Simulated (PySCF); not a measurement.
Isomers of C4H6. All species are isolated molecules in the gas phase. One relaxed conformer stands for each flexible species; it need not be the lowest. Strings in code marks are SMILES.

Excitations are Tamm–Dancoff values on a coarser integration grid. The basis has no diffuse functions, so Rydberg states are missing or too high.

A: `CC1C=C1`
B: `C1CCC=1`
C: `C1[C@H]2C[C@@H]12`
D: `C=CC=C` (C–C–C–C torsion 180°)
E: `C=C1CC1`

Order them by brightest of the four lowest singlets (TDA) (lowest first) at the level PySCF with TPSSh-D3(BJ)/def2-TZVP // B3LYP-D3(BJ)/def2-TZVP.

D (6.35 eV), A (6.68 eV), E (7.57 eV), B (7.70 eV), C (7.79 eV)
